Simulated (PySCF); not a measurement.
# [BF2]+ (SMILES F[B+]F) at BCCD(T)/STO-3G

What is the energy change on altering one bond length of [BF2]+ at BCCD(T)/STO-3G? 

Program for the calculation: PySCF 2.14.0.

7 further runs of the same task are left out: 7 set aside as unsound or not needed.

## (1) The structure to begin with

The species is [BF2]+ (3 atoms), meant as a singlet with charge +1. SMILES: `F[B+]F`. The coordinates come from a GFN2-xTB relaxation.

Bond lengths: F1–B2 1.219 Å, B2–F3 1.219 Å. Angles: F1–B2–F3 179.9°.

## (2) A single-point energy at BCCD(T)/STO-3G

Input file mol.xyz:

```xyz
3
BF2
F      0.327370     1.133870     0.305680
B      0.000740    -0.000320     0.000370
F     -0.328120    -1.133550    -0.306050
```

Input file run.py:

```python
from pyscf import gto, cc
from pyscf.cc.bccd import bccd_kernel_

system = gto.Mole()
system.atom = 'mol.xyz'
system.verbose = 3
system.max_memory = 1860
system.charge = 1
system.basis = 'sto-3g'
system.build()

mf = system.RHF()
mf.conv_tol = 1e-10
mf.kernel()
if not mf.converged:
    mf = mf.newton().run(mf.mo_coeff, mf.mo_occ)

mycc = cc.CCSD(mf, frozen=3).run()
mycc = bccd_kernel_(mycc, diis=True)
e_t = mycc.ccsd_t()
e_tot = mycc.e_tot + e_t
print('E = %.10f Eh' % e_tot)
```

Launch:

```sh
OMP_NUM_THREADS=1 python run.py
```

Standard output:

```text
converged SCF energy = -220.272137983078
E(CCSD) = -220.3851805249883  E_corr = -0.1130425419105193
BCCD loop starts.

******** <class 'pyscf.cc.ccsd.CCSD'> ********
CC2 = 0
CCSD nocc = 8, nmo = 12
frozen orbitals 3
max_cycle = 50
direct = 0
conv_tol = 1e-07
conv_tol_normt = 1e-05
diis_space = 6
diis_start_cycle = 0
diis_start_energy_diff = 1e+09
Init E_corr(CCSD) = -0.108031363353546
cycle = 1  E_corr(CCSD) = -0.13775659812737  dE = -0.0297252348  norm(t1,t2) = 0.0930877
cycle = 2  E_corr(CCSD) = -0.123184164922186  dE = 0.0145724332  norm(t1,t2) = 0.0233113
cycle = 3  E_corr(CCSD) = -0.126559796529553  dE = -0.00337563161  norm(t1,t2) = 0.0136415
cycle = 4  E_corr(CCSD) = -0.126321376653132  dE = 0.000238419876  norm(t1,t2) = 0.00389888
cycle = 5  E_corr(CCSD) = -0.126294965666286  dE = 2.64109868e-05  norm(t1,t2) = 0.000473111
cycle = 6  E_corr(CCSD) = -0.126290578615633  dE = 4.38705065e-06  norm(t1,t2) = 0.000168336
cycle = 7  E_corr(CCSD) = -0.12629282801234  dE = -2.24939671e-06  norm(t1,t2) = 4.07759e-05
cycle = 8  E_corr(CCSD) = -0.12629281426161  dE = 1.375073e-08  norm(t1,t2) = 4.65178e-06
CCSD converged
E(CCSD) = -220.3815230951373  E_corr = -0.1262928142616103
BCC iter:    0  E:    -220.381523095137  dE:    3.657e-03  |t1|:    1.702e-02

******** <class 'pyscf.cc.ccsd.CCSD'> ********
CC2 = 0
CCSD nocc = 8, nmo = 12
frozen orbitals 3
max_cycle = 50
direct = 0
conv_tol = 1e-07
conv_tol_normt = 1e-05
diis_space = 6
diis_start_cycle = 0
diis_start_energy_diff = 1e+09
Init E_corr(CCSD) = -0.123558544426817
cycle = 1  E_corr(CCSD) = -0.11972520100345  dE = 0.00383334342  norm(t1,t2) = 0.0167508
cycle = 2  E_corr(CCSD) = -0.121939464853202  dE = -0.00221426385  norm(t1,t2) = 0.00349214
cycle = 3  E_corr(CCSD) = -0.121485318299519  dE = 0.000454146554  norm(t1,t2) = 0.00188285
cycle = 4  E_corr(CCSD) = -0.121548557383467  dE = -6.32390839e-05  norm(t1,t2) = 0.000394662
cycle = 5  E_corr(CCSD) = -0.121552150877036  dE = -3.59349357e-06  norm(t1,t2) = 5.0137e-05
cycle = 6  E_corr(CCSD) = -0.121553235423753  dE = -1.08454672e-06  norm(t1,t2) = 1.44549e-05
cycle = 7  E_corr(CCSD) = -0.121553191870225  dE = 4.3553528e-08  norm(t1,t2) = 3.17018e-06
CCSD converged
E(CCSD) = -220.38215490538  E_corr = -0.1215531918702254
BCC iter:    1  E:    -220.382154905380  dE:   -6.318e-04  |t1|:    7.243e-04

******** <class 'pyscf.cc.ccsd.CCSD'> ********
CC2 = 0
CCSD nocc = 8, nmo = 12
frozen orbitals 3
max_cycle = 50
direct = 0
conv_tol = 1e-07
conv_tol_normt = 1e-05
diis_space = 6
diis_start_cycle = 0
diis_start_energy_diff = 1e+09
Init E_corr(CCSD) = -0.121635761254067
cycle = 1  E_corr(CCSD) = -0.121804501128078  dE = -0.000168739874  norm(t1,t2) = 0.000681243
cycle = 2  E_corr(CCSD) = -0.121709431217078  dE = 9.5069911e-05  norm(t1,t2) = 0.000150244
cycle = 3  E_corr(CCSD) = -0.121729222319328  dE = -1.97911023e-05  norm(t1,t2) = 8.42417e-05
cycle = 4  E_corr(CCSD) = -0.121726750517142  dE = 2.47180219e-06  norm(t1,t2) = 2.11769e-05
cycle = 5  E_corr(CCSD) = -0.12172664297406  dE = 1.07543082e-07  norm(t1,t2) = 3.0999e-06
cycle = 6  E_corr(CCSD) = -0.121726618030349  dE = 2.49437105e-08  norm(t1,t2) = 1.05181e-06
CCSD converged
E(CCSD) = -220.3821287527482  E_corr = -0.1217266180303491
BCC iter:    2  E:    -220.382128752748  dE:    2.615e-05  |t1|:    1.729e-06
CCSD(T) correction = -0.0168803501123964
E = -220.3990091029 Eh
```

Wall time 0.99 s (1 thread of Intel Xeon Platinum 8488C (Sapphire Rapids), shared host); peak memory 0.12 GiB.

## (3) The distorted shape at the same level

Input file run.py:

```python
from pyscf import gto, scf, cc
from pyscf.cc.bccd import bccd_kernel_

system = gto.M(
    atom='''
F      0.742908     2.570927     0.693441
B      0.125667     0.427619     0.116488
F     -0.620057    -2.142099    -0.578351
''',
    verbose=3,
    spin=0,
    basis='sto-3g',
    max_memory=1860,
    unit='bohr',
    charge=1,
)

hf = scf.RHF(system)
hf.conv_tol = 1e-10
hf.kernel()
if not hf.converged:
    hf = hf.newton().run(hf.mo_coeff, hf.mo_occ)

mycc = cc.CCSD(hf, frozen=3).run()
mycc = bccd_kernel_(mycc, diis=True)
e_t = mycc.ccsd_t()
e_tot = mycc.e_tot + e_t
print(f'total energy: {e_tot:.8f} hartree')
```

Launch:

```sh
OMP_NUM_THREADS=1 python run.py
```

Standard output:

```text
converged SCF energy = -220.230639093382
E(CCSD) = -220.35514056487  E_corr = -0.1245014714882171
BCCD loop starts.

[... 25 lines left out ...]
CCSD converged
[... 25 lines left out ...]
CCSD converged
[... 23 lines left out ...]
CCSD converged
[... 3 lines left out ...]
******** <class 'pyscf.cc.ccsd.CCSD'> ********
CC2 = 0
CCSD nocc = 8, nmo = 12
frozen orbitals 3
max_cycle = 50
direct = 0
conv_tol = 1e-07
conv_tol_normt = 1e-05
diis_space = 6
diis_start_cycle = 0
diis_start_energy_diff = 1e+09
Init E_corr(CCSD) = -0.135544678097954
cycle = 1  E_corr(CCSD) = -0.135547551583017  dE = -2.87348506e-06  norm(t1,t2) = 0.000132496
cycle = 2  E_corr(CCSD) = -0.135546922726579  dE = 6.28856438e-07  norm(t1,t2) = 3.68674e-05
cycle = 3  E_corr(CCSD) = -0.135546215592756  dE = 7.07133823e-07  norm(t1,t2) = 2.77885e-05
cycle = 4  E_corr(CCSD) = -0.135546645424748  dE = -4.29831991e-07  norm(t1,t2) = 6.14002e-06
cycle = 5  E_corr(CCSD) = -0.135546289302027  dE = 3.56122721e-07  norm(t1,t2) = 1.59593e-06
cycle = 6  E_corr(CCSD) = -0.135546308667857  dE = -1.93658299e-08  norm(t1,t2) = 6.53442e-07
CCSD converged
E(CCSD) = -220.350767695721  E_corr = -0.1355463086678567
BCC iter:    3  E:    -220.350767695721  dE:    5.027e-07  |t1|:    7.374e-06
CCSD(T) correction = -0.0196042251174805
total energy: -220.37037192 hartree
```

Wall time 0.95 s (1 thread of Intel Xeon Platinum 8488C (Sapphire Rapids), shared host); peak memory 0.1 GiB.

## (4) Summary of results

At BCCD(T)/STO-3G, 3 core orbitals frozen:

| quantity | value |
| --- | --- |
| first shape: total energy | -220.39901 Eh |
| first shape: correlation energy (3 core orbitals frozen) | -126.9 mEh |
| first shape: (T) correction | -16.88 mEh |
| distorted shape: total energy | -220.37037 Eh |
| distorted shape: correlation energy (3 core orbitals frozen) | -139.7 mEh |
| distorted shape: (T) correction | -19.60 mEh |
| energy change with the B2–F3 bond stretched from 1.219 to 1.463 Å | 0.779 eV |

In words: With the B2–F3 bond stretched from 1.219 to 1.463 Å the energy rises by 0.78 eV (18.0 kcal/mol). The first shape isn't relaxed at this level, so the change isn't measured from a minimum. The minimal basis adds a large error of its own. The triples (first shape) make up 13.3 % of the correlation energy. The triples (distorted shape) make up 14.0 % of the correlation energy.
